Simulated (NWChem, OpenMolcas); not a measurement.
**The same job for OpenMolcas**

NWChem 7.3.0 runs this on C2HF3 (trifluoroethylene):

calc.nw:
```
start calc
title "C2HF3 mp2"
memory total 2200 mb

geometry noautosym nocenter noautoz
 F       -0.886000      -0.775600       1.311900
 C       -0.353300       0.181600       0.553600
 C        0.342700      -0.121300      -0.526600
 F        0.577800      -1.334100      -0.955300
 F        0.885500       0.787000      -1.303100
 H       -0.524600       1.198400       0.873400
end

basis "ao basis" spherical bse
 * library def2-SVPD
end

scf
 thresh 1e-08
 maxiter 80
end

mp2
 freeze core 5
 tight
end

task mp2 gradient
```

```bash
$ nwchem calc.nw > calc.out
```

The coordinates come from a PBE0-D4/def2-TZVP relaxation.

It gives a total energy of -375.138259 Eh.

Q: Write the same calculation for OpenMolcas 26.06 as an input file of the program's own, asking for the energy.

A: One way, which was run:

job.input:
```
&GATEWAY
  BasLib = $CurrDir
  Coord
  6
  angstrom
  F       -0.886000      -0.775600       1.311900
  C       -0.353300       0.181600       0.553600
  C        0.342700      -0.121300      -0.526600
  F        0.577800      -1.334100      -0.955300
  F        0.885500       0.787000      -1.303100
  H       -0.524600       1.198400       0.873400
  Basis = def2-SVPD
  Group = NoSym

&SEWARD

&SCF
  Thresholds = 1e-10 1e-07 1e-07 1e-05
  PrOrbitals = 1 1

&MBPT2
  Frozen = 5
```

```bash
$ export MOLCAS_MEM=1860
$ pymolcas job.input > job.log
```

(Basis files named in the input come from the Basis Set Exchange and aren't shown.)

Its energy is -375.138259 Eh, 0.000 mEh from the first.

Wall time with 6 atoms in the input: NWChem, 38 s on one thread of AMD EPYC 9R45 (Zen 5). The hosts were shared with other jobs.
